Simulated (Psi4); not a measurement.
**HNO2 (nitrous acid): BP86/cc-pVDZ (sweep point 3)**

What is the vertical ionisation energy of HNO2 (nitrous acid) at BP86/cc-pVDZ (sweep point 3)? 

Program for the calculation: Psi4 1.11.

4 further runs of the same task are left out: 4 set aside as unsound or not needed.

### Step 1. Starting point

The species is HNO2 (4 atoms), meant as a singlet with charge 0. SMILES: `O=NO`. The coordinates come from a GFN2-xTB relaxation.

Bond lengths: O1–N2 1.181 Å, N2–O3 1.392 Å, O3–H4 0.968 Å. Angles: O1–N2–O3 113.7°, N2–O3–H4 106.9°.

### Step 2. A single-point energy at BP86/cc-pVDZ (sweep point 3)

Contents of job.inp:

```
memory 1.6 GB

molecule m {
  0 1
  O      0.424700     0.045690     1.471310
  N      0.319310    -0.411420     0.387280
  O     -0.357270     0.415910    -0.505360
  H     -0.386730    -0.050180    -1.353230
  symmetry c1
}

set basis cc-pVDZ
set puream true
set scf_type pk
set dft_radial_points 35
set dft_spherical_points 110

energy_value, wavefunction = energy('bp86', return_wfn=True)
```

Run with:

```bash
psi4 -n 1 job.inp job.out
```

job.out:

```text
[...]
  Running in c1 symmetry.
[...]
  Nuclear repulsion =   69.815417064955625
[...]
  Multiplicity = 1
[...]
  Nalpha       = 12
  Nbeta        = 12
[...]
    Number of basis functions: 47
[...]
   @RKS iter   1:  -205.61637190629276   -1.71633e-01   1.22299e-02 ADIIS/DIIS
[...]
   @RKS iter   9:  -205.73542825647544   -3.52782e-09   2.65701e-07 DIIS
[...]
    Orbital Energies [Eh]
    ---------------------
    Doubly Occupied:
       1A    -18.851318     2A    -18.849591     3A    -14.172398
       4A     -1.127907     5A     -0.978431     6A     -0.628509
       7A     -0.503469     8A     -0.451528     9A     -0.442429
      10A     -0.351370    11A     -0.305428    12A     -0.219052
[...]
  @RKS Final Energy:  -205.73542825647544
   => Energetics <=
    Nuclear Repulsion Energy =             69.8154170649556249
    One-Electron Energy =                -419.8753118723012676
    Two-Electron Energy =                 168.6969210109806454
    DFT Exchange-Correlation Energy =     -24.3724544601104469
    Empirical Dispersion Energy =           0.0000000000000000
    VV10 Nonlocal Energy =                  0.0000000000000000
    Total Energy =                       -205.7354282564754442
[...]
 Multipole Moments:
 ------------------------------------------------------------------------------------
     Multipole            Electronic (a.u.)      Nuclear  (a.u.)        Total (a.u.)
 ------------------------------------------------------------------------------------
 L = 1.  Multiply by 2.5417464519 to convert [e a0] to [Debye]
 Dipole X            :          0.3184760           -0.4668098           -0.1483338
 Dipole Y            :         -0.1384198           -0.0751991           -0.2136189
 Dipole Z            :          0.8247624           -1.6570138           -0.8322514
 Magnitude           :                                                    0.8719394
[...]
```

Wall time 1.9 s (1 thread of Intel Xeon 6975P-C (Granite Rapids), shared host); peak memory 0.25 GiB.

### Step 3. The doublet cation at the same level

Contents of calc.in:

```
memory 1600 MB

molecule system {
  1 2
  O      0.424700     0.045690     1.471310
  N      0.319310    -0.411420     0.387280
  O     -0.357270     0.415910    -0.505360
  H     -0.386730    -0.050180    -1.353230
  units angstrom
  symmetry c1
}

set reference uks
set puream true
set scf_type pk
set dft_radial_points 35
set dft_spherical_points 110
set maxiter 150

e_tot, wfn = energy("bp86/cc-pVDZ", return_wfn=True)
```

Run with:

```bash
psi4 -n 1 calc.in calc.out
```

calc.out:

```text
[...]
  Running in c1 symmetry.
[...]
  Nuclear repulsion =   69.815417064955625
[...]
  Multiplicity = 2
[...]
  Nalpha       = 12
  Nbeta        = 11
[...]
    Number of basis functions: 47
[...]
   @UKS iter   1:  -205.26933691945246    1.75402e-01   9.34205e-03 ADIIS/DIIS
[...]
   @UKS iter  10:  -205.34278139854715   -2.00675e-08   8.23605e-07 DIIS
[...]
   @S^2 Observed:                7.526975450E-01
[...]
    Orbital Energies [Eh]
    ---------------------
    Alpha Occupied:
       1A    -19.277696     2A    -19.235558     3A    -14.576890
       4A     -1.518426     5A     -1.349775     6A     -0.995041
       7A     -0.883332     8A     -0.818072     9A     -0.817822
      10A     -0.722469    11A     -0.658421    12A     -0.622482
    Alpha Virtual:
      13A     -0.482212    14A     -0.287747    15A     -0.212162
      16A     -0.073615    17A      0.228845    18A      0.289431
      19A      0.312420    20A      0.315659    21A      0.420752
      22A      0.497024    23A      0.543868    24A      0.570854
      25A      0.577252    26A      0.612056    27A      0.726578
[...]
  @UKS Final Energy:  -205.34278139854715
   => Energetics <=
    Nuclear Repulsion Energy =             69.8154170649556249
    One-Electron Energy =                -411.0017713693803216
    Two-Electron Energy =                 159.7647021379767693
    DFT Exchange-Correlation Energy =     -23.9211292320992186
    Empirical Dispersion Energy =           0.0000000000000000
    VV10 Nonlocal Energy =                  0.0000000000000000
    Total Energy =                       -205.3427813985471460
[...]
 Multipole Moments:
 ------------------------------------------------------------------------------------
     Multipole            Electronic (a.u.)      Nuclear  (a.u.)        Total (a.u.)
 ------------------------------------------------------------------------------------
 L = 1.  Multiply by 2.5417464519 to convert [e a0] to [Debye]
 Dipole X            :          0.3693579           -0.4668098           -0.0974519
 Dipole Y            :         -0.3009184           -0.0751991           -0.3761174
 Dipole Z            :          0.7302745           -1.6570138           -0.9267394
 Magnitude           :                                                    1.0048916
[...]
```

It took 1.8 s on 1 thread of Intel Xeon 6975P-C (Granite Rapids), shared host; peak memory 0.25 GiB.

### Step 4. Outcome

At BP86/cc-pVDZ (sweep point 3):

| quantity | value |
| --- | --- |
| singlet HNO2: total energy | -205.73543 Eh |
| singlet HNO2: dipole moment | 2.22 D |
| singlet HNO2: HOMO energy | -5.96 eV |
| singlet HNO2: LUMO energy | -3.00 eV |
| singlet HNO2: HOMO–LUMO gap | 2.96 eV |
| doublet cation: total energy | -205.34278 Eh |
| doublet cation: HOMO energy (highest over α and β) | -16.94 eV |
| doublet cation: LUMO energy (lowest over α and β) | -15.41 eV |
| doublet cation: ⟨S²⟩ | 0.753 |
| vertical ionisation energy (to the doublet cation) | 10.684 eV |

What this shows: The vertical ionisation energy comes to 10.68 eV (246 kcal/mol). The negative HOMO energy of the first species, 5.96 eV, lies 4.72 eV below that difference.
